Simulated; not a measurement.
We consider 1T (CdI2-type) HfSe₂, described by r²SCAN-D4 (PAW).

Numerical settings: plane-wave cutoff 560 eV, 12×12×6 k mesh (along the axes of the cell as run), Fermi–Dirac smearing 0.01 eV, scalar-relativistic PAW data made under PBE.

Properties against volume:

Shape and atoms are relaxed at each volume.

```
V (Å³/atom)  P (GPa)  direct gap at Γ (eV)  smallest gap on the k mesh (eV)  c (Å)
-----------  -------  --------------------  -------------------------------  -----
24.685          1.21                 1.715                            0.711  6.122
25.199          0.53                 1.777                            0.807  6.208
25.714          0.00                 1.790                            0.849  6.299
26.228         -0.39                 1.800                            0.885  6.397
26.742         -0.66                 1.808                            0.914  6.501
```

The fundamental gap (0.85 eV at the equilibrium volume, with added k points) lies elsewhere than Γ–Γ.

Note: the bulk modulus comes from volumes at which shape and atoms were relaxed.

Spin–orbit coupling is not included.
